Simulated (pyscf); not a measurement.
HO–Bi(OH)–OH + silane (SiH₄) -> HO–BiH–OH + silanol (HO–SiH₃), a four-centre exchange (singlet surface; Bi–O, H–Si broken, Bi–H, O–Si formed). Single points on ωB97X-D3(BJ)/def2-SVP structures (PySCF, gas phase). Energies in kcal/mol from the separated reactants.

Small-basis levels: PySCF, no dispersion term, spherical d functions. 

Question: Quick HF/6-31G*+LANL2DZ single points give ΔE‡ = 22.6 kcal/mol and ΔE = -5.8 kcal/mol. What does ωB97M-D3(BJ)/def2-TZVP give, and how far is the quick result from it?

Answer: ωB97M-D3(BJ)/def2-TZVP gives ΔE‡ = 11.2 kcal/mol and ΔE = -7.9 kcal/mol. HF/6-31G*+LANL2DZ lies 11.4 kcal/mol over it in the barrier and 2.1 kcal/mol over it in the reaction energy, so on this step it does not hold to within 3.0 kcal/mol. ωB97M-D3(BJ)/def2-TZVP has limits of its own. On the reactant side the descent ends in a complex (not fully relaxed), 4.5 kcal/mol under the separated species and 13.1 kcal/mol under the saddle at ωB97X-D3(BJ)/def2-TZVP. On the product side the descent ends in a bound adduct (not fully relaxed), 10.9 kcal/mol under the separated species and 25.7 kcal/mol under the saddle at ωB97X-D3(BJ)/def2-TZVP. At ωB97X-D3(BJ) the barrier from the zero used here is 8.6 kcal/mol. One saddle was located; it need not be the lowest between these sides. Bi carries the def2 core potential at the def2 levels and the LANL2DZ one at the quick level, both without spin-orbit coupling.
